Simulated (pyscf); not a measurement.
Optimised with ωB97X-D3(BJ)/def2-SVP in PySCF.

Problem. NH₃ + Cl–HfH(Cl)–Cl → H₂N–Hf(Cl)(Cl)–Cl + H₂
Surface: singlet. Broken: H–N, H–Hf. Formed: Hf–N, H–H. Give ΔE‡ and ΔE from HF/def2-TZVP, relative to the separated reactants.

Solution. ΔE‡ = 0.81 eV, ΔE = -0.82 eV. ωB97M-D3(BJ)/def2-TZVP gives 0.16 eV and -1.01 eV. Zero-point energy shifts the barrier by -0.05 eV. It is a four-centre exchange, with an imaginary mode of 1348i cm⁻¹. On the reactant side the descent ends in an adduct with a Hf–N contact (not fully relaxed), 1.29 eV under the separated species and 1.30 eV under the saddle at ωB97X-D3(BJ)/def2-TZVP. What is counted as formed (Hf–N) is already present as a longer contact in the reactant adduct; forming that adduct is a step of its own. At the saddle there is also a short H–Hf contact that neither side keeps. At ωB97X-D3(BJ)/def2-TZVP the barrier from the zero used here is 0.01 eV. One saddle was located; it need not be the lowest between these sides. Elements past Kr carry the def2 core potentials, without spin-orbit coupling.
